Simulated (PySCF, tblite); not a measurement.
# CH₂O₂: changes of charge

Aim: compute the changes of charge of CH₂O₂ (`O=CO`).

Programs: tblite 0.8.0 and PySCF 2.14.0, with routines of our own; each step states its level. All values are computed. Atoms count from 0.

### Step 1. The starting structure

5 atoms, charge 0, multiplicity 1; geometry from: start built from the parent or by distance geometry.

### Step 2. Optimising the geometry with GFN2-xTB

The job: settings as JSON, then the geometry in Å.

```
{"job": {"kind": "relax", "xc": "GFN2-xTB", "basis": "xTB"}, "charge": 0, "multiplicity": 1}
O     -0.731200     1.149600     0.013600
C     -0.480700    -0.064600    -0.021800
O      0.889800    -0.496000    -0.007400
H     -1.280400    -0.787400    -0.025300
H      1.619600     0.204100     0.006500
```

The run is started by

```sh
$ OMP_NUM_THREADS=1 python redox_run.py task.json out
```

One launch serves the whole session: the jobs run in the order shown.

Log:

```text
step      E/eV     max force
  0    -306.48883    5.124
  1    -306.68553    5.124
  2    -306.87656    1.524
  3    -306.93623    1.064
  4    -307.01424    0.610
  5    -307.02132    0.298
  6    -307.02395    0.156
  7    -307.02482    0.115
  8    -307.02542    0.066
  9    -307.02563    0.054
 10    -307.02589    0.067
 11    -307.02613    0.062
 12    -307.02625    0.027
 13    -307.02627    0.006
```

Step by step:

| step | energy from step 0 (eV) | largest force (eV/Å) |
| --- | --- | --- |
| 0 | 0.0000 | 5.1244 |
| 1 | -0.1967 | 5.1236 |
| 2 | -0.3877 | 1.5236 |
| 3 | -0.4474 | 1.0643 |
| 4 | -0.5254 | 0.6097 |
| 5 | -0.5325 | 0.2978 |
| 6 | -0.5351 | 0.1558 |
| 7 | -0.5360 | 0.1153 |
| 8 | -0.5366 | 0.0661 |
| 9 | -0.5368 | 0.0540 |
| 10 | -0.5371 | 0.0670 |
| 11 | -0.5373 | 0.0617 |
| 12 | -0.5374 | 0.0275 |
| 13 | -0.5374 | 0.0058 |

Distances of close pairs at the start and the end, largest changes first:

| bond | before (Å) | after (Å) | change (Å) |
| --- | --- | --- | --- |
| C1–O2 | 1.437 | 1.322 | -0.115 |
| O0–C1 | 1.240 | 1.193 | -0.048 |
| O2–H4 | 1.011 | 0.973 | -0.039 |
| C1–H3 | 1.078 | 1.100 | +0.023 |

The end geometry stands in the next job.

### Step 3. Harmonic vibrations with GFN2-xTB

The job: settings as JSON, then the geometry in Å.

```
{"job": {"kind": "ir", "xc": "GFN2-xTB", "basis": "xTB"}, "charge": 0, "multiplicity": 1}
O     -0.683868     1.156746     0.010068
C     -0.417409    -0.005635    -0.009484
O      0.802699    -0.514964    -0.011544
H     -1.156776    -0.820506    -0.028620
H      1.472598     0.190064     0.005209
```

Log:

```text
mode    cm-1     km/mol
  1     597.8     59.90
  2     700.3    239.16
  3     967.1      0.18
  4    1123.6    208.98
  5    1206.1     71.20
  6    1350.2     45.74
  7    1810.6    510.34
  8    2865.7     80.07
  9    3411.9     26.73
ZPE 83.938  H(298)-E 94.812  G(298)-E 20.724 kJ/mol  S 248.49 J/(mol K)
```

The strongest bands and the atoms that carry them (share of the mass-weighted mode):

| cm⁻¹ | km/mol | atoms |
| --- | --- | --- |
| 598 | 59.9 | O0 34 %, C1 23 %, H4 22 %, O2 19 % |
| 700 | 239.2 | H4 71 %, O2 13 %, C1 12 % |
| 1124 | 209.0 | O2 44 %, H4 32 % |
| 1206 | 71.2 | C1 45 %, H4 36 %, O2 16 % |
| 1350 | 45.7 | H3 83 % |
| 1811 | 510.3 | C1 59 %, O0 38 % |
| 2866 | 80.1 | H3 93 % |
| 3412 | 26.7 | H4 94 % |

### Step 4. Relaxing the molecule at PBE0-D3(BJ)/def2-SVP

The job: settings as JSON, then the geometry in Å.

```
{"job": {"xc": "PBE0", "basis": "def2-SVP", "d3": "d3bj", "grid": 1, "kind": "geom"}, "charge": 0, "multiplicity": 1}
O     -0.683868     1.156746     0.010068
C     -0.417409    -0.005635    -0.009484
O      0.802699    -0.514964    -0.011544
H     -1.156776    -0.820506    -0.028620
H      1.472598     0.190064     0.005209
```

Log:

```text
step   0  E = -189.41679655  max force = 0.010763
step   1  E = -189.41729794  max force = 0.001440
step   2  E = -189.41730609  max force = 0.000185
optimisation converged
```

Run time: 1.9 s. Hardware: 1 thread of Arm Neoverse V1, shared host.

Along the way:

| step | energy from step 0 (eV) | largest force component (eV/Å) |
| --- | --- | --- |
| 0 | 0.0000 | 0.5535 |
| 1 | -0.0136 | 0.0740 |
| 2 | -0.0139 | 0.0095 |

Distances of close pairs at the start and the end, largest changes first:

| bond | before (Å) | after (Å) | change (Å) |
| --- | --- | --- | --- |
| C1–H3 | 1.100 | 1.110 | +0.010 |
| C1–O2 | 1.322 | 1.332 | +0.010 |
| O0–C1 | 1.193 | 1.196 | +0.003 |
| O2–H4 | 0.973 | 0.972 | -0.001 |

The final coordinates are the input of the step that follows.

| at the end point | value |
| --- | --- |
| point group (found at 0.08 Å tolerance) | Cs |
| rotational constants (GHz, main isotopes) | 77.870, 12.220, 10.562 |
| dipole moment (D) | 1.50 |

### Step 5. Harmonic vibrations (CH2O2): PBE0-D3(BJ)/def2-SVP

The job: settings as JSON, then the geometry in Å.

```
{"job": {"xc": "PBE0", "basis": "def2-SVP", "d3": "d3bj", "grid": 2, "kind": "hessian"}, "charge": 0, "multiplicity": 1}
O     -0.691524     1.141339     0.009501
C     -0.410855    -0.021032    -0.009581
O      0.828073    -0.509771    -0.012286
H     -1.143506    -0.855245    -0.027594
H      1.433291     0.250159     0.004598
```

Log:

```text
coarse grid: 4504 points
cycle   1  E = -189.2375548072  dE =  5.121e-01  |g| = 8.611e-01  |ddm| = 2.297e+00
cycle   2  E = -188.9229001678  dE =  3.147e-01  |g| = 1.541e+00  |ddm| = 1.710e+00
cycle   3  E = -189.3668746372  dE = -4.440e-01  |g| = 2.653e-01  |ddm| = 1.240e+00
cycle   4  E = -189.3796614467  dE = -1.279e-02  |g| = 6.743e-02  |ddm| = 2.150e-01
cycle   5  E = -189.3804809582  dE = -8.195e-04  |g| = 1.157e-02  |ddm| = 4.751e-02
cycle   6  E = -189.3805103255  dE = -2.937e-05  |g| = 2.889e-03  |ddm| = 1.128e-02
cycle   7  E = -189.3805120041  dE = -1.679e-06  |g| = 5.689e-04  |ddm| = 2.598e-03
final grid: 44368 points
cycle   8  E = -189.4172942283  dE = -2.276e-06  |g| = 9.102e-03  |ddm| = 1.401e-02
cycle   9  E = -189.4172628506  dE =  3.138e-05  |g| = 1.581e-02  |ddm| = 1.581e-02
cycle  10  E = -189.4173087905  dE = -4.594e-05  |g| = 1.877e-03  |ddm| = 1.079e-02
cycle  11  E = -189.4173094610  dE = -6.705e-07  |g| = 7.389e-05  |ddm| = 1.247e-03
cycle  12  E = -189.4173094621  dE = -1.093e-09  |g| = 1.673e-05  |ddm| = 7.544e-05
cycle  13  E = -189.4173094622  dE = -6.133e-11  |g| = 5.604e-06  |ddm| = 2.215e-05
converged SCF energy = -189.4173094622

mode    cm-1
  1     644.1
  2     714.2
  3    1067.4
  4    1178.4
  5    1331.1
  6    1412.1
  7    1907.8
  8    3070.6
  9    3783.3
ZPE 90.372  H(298)-E 101.098  G(298)-E 27.178 kJ/mol  S 247.93 J/(mol K)
```

Run time: 8.9 s. Hardware: 1 thread of Arm Neoverse V1, shared host; peak memory 0.66 GiB.

Zero-point energy 90.37 kJ/mol (xTB gave 83.94).

### Step 6. Single point (CH2O2): wB97X-D3(BJ)/ma-def2-TZVP

Geometry: PBE0-D3(BJ)/def2-SVP.

The job: settings as JSON, then the geometry in Å.

```
{"job": {"kind": "sp", "xc": "wB97X", "basis": "ma-def2-TZVP", "d3": "d3bj", "grid": 2}, "charge": 0, "multiplicity": 1}
O     -0.691524     1.141339     0.009501
C     -0.410855    -0.021032    -0.009581
O      0.828073    -0.509771    -0.012286
H     -1.143506    -0.855245    -0.027594
H      1.433291     0.250159     0.004598
```

Log:

```text
coarse grid: 4504 points
cycle   1  E = -189.7264014828  dE =  5.367e-01  |g| = 9.046e-01  |ddm| = 1.592e+00
cycle   2  E = -189.6587724853  dE =  6.763e-02  |g| = 1.166e+00  |ddm| = 1.076e+00
cycle   3  E = -189.8803460904  dE = -2.216e-01  |g| = 1.187e-01  |ddm| = 5.883e-01
cycle   4  E = -189.8823042305  dE = -1.958e-03  |g| = 5.464e-02  |ddm| = 7.349e-02
cycle   5  E = -189.8828148116  dE = -5.106e-04  |g| = 7.495e-03  |ddm| = 3.068e-02
cycle   6  E = -189.8828342788  dE = -1.947e-05  |g| = 1.808e-03  |ddm| = 1.028e-02
cycle   7  E = -189.8828364264  dE = -2.148e-06  |g| = 4.537e-04  |ddm| = 4.437e-03
final grid: 44368 points
cycle   8  E = -189.8843608353  dE = -2.213e-05  |g| = 4.658e-03  |ddm| = 1.985e-02
cycle   9  E = -189.8843598501  dE =  9.852e-07  |g| = 5.228e-03  |ddm| = 3.820e-03
cycle  10  E = -189.8843640432  dE = -4.193e-06  |g| = 4.914e-04  |ddm| = 2.442e-03
cycle  11  E = -189.8843640774  dE = -3.418e-08  |g| = 3.005e-04  |ddm| = 3.273e-04
cycle  12  E = -189.8843640933  dE = -1.589e-08  |g| = 3.222e-05  |ddm| = 1.774e-04
cycle  13  E = -189.8843640940  dE = -6.563e-10  |g| = 1.303e-05  |ddm| = 5.906e-05
converged SCF energy = -189.8843640940
```

Run time: 2.4 s. Hardware: 1 thread of Arm Neoverse V1, shared host.

Orbitals, density, ELF and potential are computed afterwards from the orbital file.

Frontier orbitals at wB97X/ma-def2-TZVP, with the share of their density that lies nearest to each atom:

| orbital | energy (eV) | lies on |
| --- | --- | --- |
| HOMO | -11.18 | O0 73 %; O2 11 %; H3 10 % |
| LUMO | 1.14 | H4 51 %; O2 21 %; O0 13 % |

ELF in a plane through or near 5 of the atoms.

Ten even steps from '0' (0.00) to '9' (1.00):
```
0000000000000000000000000000
0000000000000000000000000000
0000000000000000000000000000
0000000000001222211000000000
0000000000024677765320000000
0000000000036788887641000000
0000000000015883598753000000
0000003553101571488641000000
0000026788510378775310000000
0000026899964433342000000000
0000003688746811598741000000
0000000257443747999997200000
0000000258877626999998200000
0000000147887403999996100000
0000000024554100488851000000
0000000001221000023200000000
0000000000000000000000000000
0000000000000000000000000000
0000000000000000000000000000
0000000000000000000000000000
```
The map spans 8.1 Å across and 7.6 Å up, centred on the molecule. Atoms in the plane (x, y in Å): O0 (0.6, 1.2), C1 (0.4, 0.0), O2 (-0.8, -0.6), H3 (1.2, -0.8), H4 (-1.4, 0.2).

log10 of the density (e/Å³) in the same plane.

Ten even steps from '0' (-4.0) to '9' (1.9):
```
0000000000000000000000000000
0000000000001111111100000000
0000000000112222222110000000
0000000001223344433321100000
0000000112234455554432210000
0000001122344566665443210000
0000012233345678876543211000
0000123344445678876543211000
0001233455555677776543210000
0001234567766688765543210000
0001234567787788766543210000
0001234567898766776644321000
0000123456777666676543221000
0000123445666545555443210000
0000012334444433443332110000
0000011233333322333221100000
0000000112222211111110000000
0000000000010000000000000000
0000000000000000000000000000
0000000000000000000000000000
```
The map spans 8.1 Å across and 7.6 Å up, centred on the molecule. Atoms in the plane (x, y in Å): O0 (0.6, 1.2), C1 (0.4, 0.0), O2 (-0.8, -0.6), H3 (1.2, -0.8), H4 (-1.4, 0.2).

On the surface of density 0.002 e/bohr³ the electrostatic potential runs from -1.47 V near O0 to 2.86 V near H4.

### Step 7. Single point (CH₂O₂+ (doublet)): wB97X-D3(BJ)/ma-def2-TZVP

Geometry: PBE0-D3(BJ)/def2-SVP, that of another charge or spin state.

The job: settings as JSON, then the geometry in Å.

```
{"job": {"kind": "sp", "xc": "wB97X", "basis": "ma-def2-TZVP", "d3": "d3bj", "grid": 2}, "charge": 1, "multiplicity": 2}
O     -0.691524     1.141339     0.009501
C     -0.410855    -0.021032    -0.009581
O      0.828073    -0.509771    -0.012286
H     -1.143506    -0.855245    -0.027594
H      1.433291     0.250159     0.004598
```

Log:

```text
final grid: 44368 points
cycle   1  E = -189.3780615830  dE = -4.352e-03  |g| = 5.021e-01  |ddm| = 4.530e-01
cycle   2  E = -189.3221812683  dE =  5.588e-02  |g| = 6.283e-01  |ddm| = 4.776e-01
cycle   3  E = -189.4598022012  dE = -1.376e-01  |g| = 5.365e-02  |ddm| = 2.921e-01
cycle   4  E = -189.4610915139  dE = -1.289e-03  |g| = 2.258e-02  |ddm| = 3.158e-02
cycle   5  E = -189.4614679490  dE = -3.764e-04  |g| = 1.088e-02  |ddm| = 1.813e-02
cycle   6  E = -189.4615966632  dE = -1.287e-04  |g| = 3.956e-03  |ddm| = 9.556e-03
cycle   7  E = -189.4616449200  dE = -4.826e-05  |g| = 9.228e-04  |ddm| = 9.961e-03
cycle   8  E = -189.4616468636  dE = -1.944e-06  |g| = 3.325e-04  |ddm| = 2.010e-03
cycle   9  E = -189.4616471194  dE = -2.559e-07  |g| = 1.246e-04  |ddm| = 7.112e-04
cycle  10  E = -189.4616471756  dE = -5.618e-08  |g| = 5.528e-05  |ddm| = 3.310e-04
cycle  11  E = -189.4616471865  dE = -1.091e-08  |g| = 2.366e-05  |ddm| = 1.420e-04
cycle  12  E = -189.4616471882  dE = -1.719e-09  |g| = 1.167e-05  |ddm| = 5.920e-05
converged SCF energy = -189.4616471882
```

Wall time 3.3 s (1 thread of Arm Neoverse V1, shared host).

### Step 8. Relaxing the molecule with GFN2-xTB

This step treats CH₂O₂+ (doublet), labelled `[O+]=CO` (the label fixes atoms and charge, not where charge and spin sit).

The job: settings as JSON, then the geometry in Å.

```
{"job": {"kind": "relax", "xc": "GFN2-xTB", "basis": "xTB"}, "charge": 1, "multiplicity": 2}
O     -0.675300     1.135200     0.004200
C     -0.421600    -0.012400    -0.032600
O      0.845500    -0.517400    -0.009100
H     -1.146000    -0.840600    -0.048200
H      1.430100     0.246300     0.015900
```

Log:

```text
step      E/eV     max force
  0    -290.32315    4.646
  1    -290.64273    1.532
  2    -290.69151    1.536
  3    -290.76124    0.961
  4    -290.82352    0.875
  5    -290.86009    0.728
  6    -290.89139    0.432
  7    -290.89593    0.181
  8    -290.89746    0.162
  9    -290.89898    0.166
 10    -290.90019    0.128
 11    -290.90065    0.066
 12    -290.90083    0.052
 13    -290.90093    0.035
 14    -290.90098    0.017
 15    -290.90099    0.006
```

The steps of the relaxation:

| step | energy from step 0 (eV) | largest force (eV/Å) |
| --- | --- | --- |
| 0 | 0.0000 | 4.6463 |
| 1 | -0.3196 | 1.5325 |
| 2 | -0.3684 | 1.5356 |
| 3 | -0.4381 | 0.9612 |
| 4 | -0.5004 | 0.8750 |
| 5 | -0.5369 | 0.7278 |
| 6 | -0.5682 | 0.4317 |
| 7 | -0.5728 | 0.1811 |
| 8 | -0.5743 | 0.1616 |
| 9 | -0.5758 | 0.1662 |
| 10 | -0.5770 | 0.1277 |
| 11 | -0.5775 | 0.0658 |
| 12 | -0.5777 | 0.0518 |
| 13 | -0.5778 | 0.0351 |
| 14 | -0.5778 | 0.0171 |
| 15 | -0.5778 | 0.0061 |

Distances of close pairs at the start and the end, largest changes first:

| bond | before (Å) | after (Å) | change (Å) |
| --- | --- | --- | --- |
| C1–O2 | 1.364 | 1.248 | -0.116 |
| C1–H3 | 1.100 | 1.199 | +0.098 |
| O2–H4 | 0.962 | 0.989 | +0.027 |
| O0–C1 | 1.176 | 1.179 | +0.003 |

The next job starts from the end point, and lists it.

### Step 9. Vibrational analysis with GFN2-xTB

The job: settings as JSON, then the geometry in Å.

```
{"job": {"kind": "ir", "xc": "GFN2-xTB", "basis": "xTB"}, "charge": 1, "multiplicity": 2}
O     -0.899830     1.113157    -0.004420
C     -0.340286     0.075913    -0.017791
O      0.790611    -0.451702    -0.011409
H     -1.130266    -0.824878    -0.050994
H      1.612494     0.098664     0.014882
```

Log:

```text
mode    cm-1     km/mol
  1     545.9     97.09
  2     581.5    354.62
  3     797.7     53.86
  4    1023.6    236.33
  5    1034.0     85.38
  6    1255.9     31.51
  7    1881.5    386.04
  8    2016.5    247.25
  9    3122.0    294.27
ZPE 73.322  H(298)-E 84.610  G(298)-E 8.525 kJ/mol  S 255.19 J/(mol K)
```

Which atoms move in the most intense modes:

| cm⁻¹ | km/mol | atoms |
| --- | --- | --- |
| 546 | 97.1 | C1 39 %, O0 25 %, H4 24 %, O2 10 % |
| 582 | 354.6 | H4 63 %, O2 16 %, C1 15 % |
| 798 | 53.9 | H3 47 %, C1 40 % |
| 1024 | 236.3 | H3 55 %, H4 27 %, O2 10 % |
| 1034 | 85.4 | H4 40 %, H3 37 %, O2 15 % |
| 1882 | 386.0 | C1 50 %, H3 27 %, O0 16 % |
| 2016 | 247.2 | H3 69 %, C1 20 %, O0 10 % |
| 3122 | 294.3 | H4 94 % |

### Step 10. Optimising the geometry at PBE0-D3(BJ)/def2-SVP

This step treats CH₂O₂+ (doublet), labelled `[O+]=CO` (the label fixes atoms and charge, not where charge and spin sit).

The job: settings as JSON, then the geometry in Å.

```
{"job": {"xc": "PBE0", "basis": "def2-SVP", "d3": "d3bj", "grid": 1, "kind": "geom"}, "charge": 1, "multiplicity": 2}
O     -0.899830     1.113157    -0.004420
C     -0.340286     0.075913    -0.017791
O      0.790611    -0.451702    -0.011409
H     -1.130266    -0.824878    -0.050994
H      1.612494     0.098664     0.014882
```

Log:

```text
step   0  E = -188.99938196  max force = 0.088891
step   1  E = -189.01114905  max force = 0.016502
step   2  E = -189.01086283  max force = 0.015604
step   3  E = -189.01269313  max force = 0.004828
step   4  E = -189.01276825  max force = 0.001713
step   5  E = -189.01277210  max force = 0.000826
step   6  E = -189.01277294  max force = 0.000197
optimisation converged
```

Run time: 5.9 s. Hardware: 1 thread of Arm Neoverse V1, shared host.

The steps of the relaxation: (the energy doesn't fall at every step)

| step | energy from step 0 (eV) | largest force component (eV/Å) |
| --- | --- | --- |
| 0 | 0.0000 | 4.5710 |
| 1 | -0.3202 | 0.8486 |
| 2 | -0.3124 | 0.8024 |
| 3 | -0.3622 | 0.2483 |
| 4 | -0.3643 | 0.0881 |
| 5 | -0.3644 | 0.0425 |
| 6 | -0.3644 | 0.0101 |

Close pairs (by a distance rule), those that changed most:

| bond | before (Å) | after (Å) | change (Å) |
| --- | --- | --- | --- |
| C1–H3 | 1.199 | 1.118 | -0.081 |
| O0–C1 | 1.179 | 1.247 | +0.068 |
| C1–O2 | 1.248 | 1.261 | +0.013 |
| O2–H4 | 0.989 | 0.983 | -0.006 |

The end geometry stands in the next job.

| at the end point | value |
| --- | --- |
| point group (found at 0.08 Å tolerance) | Cs |
| rotational constants (GHz, main isotopes) | 79.360, 12.195, 10.571 |
| ⟨S²⟩ | 0.755 |

### Step 11. Harmonic vibrations (CH₂O₂+ (doublet), [O+]=CO): PBE0-D3(BJ)/def2-SVP

The job: settings as JSON, then the geometry in Å.

```
{"job": {"xc": "PBE0", "basis": "def2-SVP", "d3": "d3bj", "grid": 2, "kind": "hessian"}, "charge": 1, "multiplicity": 2}
O     -0.774220     1.111718    -0.002526
C     -0.369103    -0.067236    -0.020951
O      0.833166    -0.448687    -0.011669
H     -1.175393    -0.840703    -0.049458
H      1.518110     0.256182     0.014795
```

Log:

```text
coarse grid: 4504 points
cycle   1  E = -188.8674755278  dE =  8.848e-01  |g| = 4.678e-01  |ddm| = 1.649e+00
cycle   2  E = -188.7669623846  dE =  1.005e-01  |g| = 7.350e-01  |ddm| = 7.855e-01
cycle   3  E = -188.9746459250  dE = -2.077e-01  |g| = 3.780e-02  |ddm| = 4.773e-01
cycle   4  E = -188.9758029043  dE = -1.157e-03  |g| = 1.956e-02  |ddm| = 5.280e-02
cycle   5  E = -188.9760324198  dE = -2.295e-04  |g| = 1.435e-02  |ddm| = 3.027e-02
cycle   6  E = -188.9761344987  dE = -1.021e-04  |g| = 6.471e-03  |ddm| = 1.374e-02
cycle   7  E = -188.9761648157  dE = -3.032e-05  |g| = 1.709e-03  |ddm| = 7.792e-03
cycle   8  E = -188.9761707417  dE = -5.926e-06  |g| = 5.799e-04  |ddm| = 4.580e-03
final grid: 44368 points
cycle   9  E = -189.0127777639  dE = -5.770e-06  |g| = 5.216e-03  |ddm| = 9.226e-03
cycle  10  E = -189.0127653095  dE =  1.245e-05  |g| = 7.755e-03  |ddm| = 8.059e-03
cycle  11  E = -189.0127882720  dE = -2.296e-05  |g| = 1.910e-04  |ddm| = 4.854e-03
cycle  12  E = -189.0127883031  dE = -3.113e-08  |g| = 2.345e-04  |ddm| = 3.655e-04
cycle  13  E = -189.0127883361  dE = -3.301e-08  |g| = 5.574e-05  |ddm| = 2.368e-04
cycle  14  E = -189.0127883424  dE = -6.227e-09  |g| = 1.436e-05  |ddm| = 1.630e-04
cycle  15  E = -189.0127883428  dE = -4.255e-10  |g| = 4.333e-06  |ddm| = 4.676e-05
cycle  16  E = -189.0127883428  dE = -4.434e-11  |g| = 2.365e-06  |ddm| = 1.125e-05
converged SCF energy = -189.0127883428

mode    cm-1
  1     488.8
  2     728.6
  3    1005.4
  4    1148.1
  5    1219.4
  6    1385.8
  7    1657.6
  8    3007.5
  9    3645.3
ZPE 85.453  H(298)-E 96.464  G(298)-E 20.425 kJ/mol  S 255.03 J/(mol K)
```

Wall time 17 s (1 thread of Arm Neoverse V1, shared host); peak memory 0.78 GiB.

Zero-point energy 85.45 kJ/mol (xTB gave 73.32).

### Step 12. Single point (CH2O2): wB97X-D3(BJ)/ma-def2-TZVP

Geometry: PBE0-D3(BJ)/def2-SVP, that of another charge or spin state.

The job: settings as JSON, then the geometry in Å.

```
{"job": {"kind": "sp", "xc": "wB97X", "basis": "ma-def2-TZVP", "d3": "d3bj", "grid": 2}, "charge": 0, "multiplicity": 1}
O     -0.774220     1.111718    -0.002526
C     -0.369103    -0.067236    -0.020951
O      0.833166    -0.448687    -0.011669
H     -1.175393    -0.840703    -0.049458
H      1.518110     0.256182     0.014795
```

Log:

```text
coarse grid: 4504 points
cycle   1  E = -189.7012358292  dE =  5.630e-01  |g| = 9.299e-01  |ddm| = 1.590e+00
cycle   2  E = -189.5846150194  dE =  1.166e-01  |g| = 1.293e+00  |ddm| = 1.283e+00
cycle   3  E = -189.8676907377  dE = -2.831e-01  |g| = 1.442e-01  |ddm| = 7.580e-01
cycle   4  E = -189.8707050938  dE = -3.014e-03  |g| = 5.687e-02  |ddm| = 8.417e-02
cycle   5  E = -189.8712571677  dE = -5.521e-04  |g| = 8.044e-03  |ddm| = 3.376e-02
cycle   6  E = -189.8712790382  dE = -2.187e-05  |g| = 2.056e-03  |ddm| = 1.206e-02
cycle   7  E = -189.8712818172  dE = -2.779e-06  |g| = 4.959e-04  |ddm| = 5.701e-03
final grid: 44368 points
cycle   8  E = -189.8723649859  dE = -1.972e-05  |g| = 4.276e-03  |ddm| = 1.628e-02
cycle   9  E = -189.8723638926  dE =  1.093e-06  |g| = 4.937e-03  |ddm| = 3.859e-03
cycle  10  E = -189.8723676992  dE = -3.807e-06  |g| = 5.671e-04  |ddm| = 2.488e-03
cycle  11  E = -189.8723677491  dE = -4.993e-08  |g| = 2.793e-04  |ddm| = 3.491e-04
cycle  12  E = -189.8723677635  dE = -1.431e-08  |g| = 2.861e-05  |ddm| = 1.703e-04
cycle  13  E = -189.8723677641  dE = -6.094e-10  |g| = 1.135e-05  |ddm| = 6.426e-05
converged SCF energy = -189.8723677641
```

It took 1.5 s on 1 thread of Arm Neoverse V1, shared host.

### Step 13. Single point (CH₂O₂+ (doublet), [O+]=CO): wB97X-D3(BJ)/ma-def2-TZVP

Geometry: PBE0-D3(BJ)/def2-SVP.

The job: settings as JSON, then the geometry in Å.

```
{"job": {"kind": "sp", "xc": "wB97X", "basis": "ma-def2-TZVP", "d3": "d3bj", "grid": 2}, "charge": 1, "multiplicity": 2}
O     -0.774220     1.111718    -0.002526
C     -0.369103    -0.067236    -0.020951
O      0.833166    -0.448687    -0.011669
H     -1.175393    -0.840703    -0.049458
H      1.518110     0.256182     0.014795
```

Log:

```text
final grid: 44368 points
cycle   1  E = -189.3706465791  dE = -3.066e-03  |g| = 5.495e-01  |ddm| = 5.046e-01
cycle   2  E = -189.3083659405  dE =  6.228e-02  |g| = 6.739e-01  |ddm| = 5.254e-01
cycle   3  E = -189.4689305004  dE = -1.606e-01  |g| = 5.279e-02  |ddm| = 3.215e-01
cycle   4  E = -189.4702671558  dE = -1.337e-03  |g| = 1.984e-02  |ddm| = 3.160e-02
cycle   5  E = -189.4705890801  dE = -3.219e-04  |g| = 9.777e-03  |ddm| = 1.681e-02
cycle   6  E = -189.4706712344  dE = -8.215e-05  |g| = 3.305e-03  |ddm| = 7.110e-03
cycle   7  E = -189.4706998780  dE = -2.864e-05  |g| = 7.503e-04  |ddm| = 7.075e-03
cycle   8  E = -189.4707009182  dE = -1.040e-06  |g| = 2.822e-04  |ddm| = 1.295e-03
cycle   9  E = -189.4707011203  dE = -2.021e-07  |g| = 1.231e-04  |ddm| = 5.454e-04
cycle  10  E = -189.4707011768  dE = -5.649e-08  |g| = 4.467e-05  |ddm| = 3.488e-04
cycle  11  E = -189.4707011833  dE = -6.456e-09  |g| = 1.638e-05  |ddm| = 1.200e-04
converged SCF energy = -189.4707011833
```

Wall time 4 s (1 thread of Arm Neoverse V1, shared host).

[end of part 1 of 3]
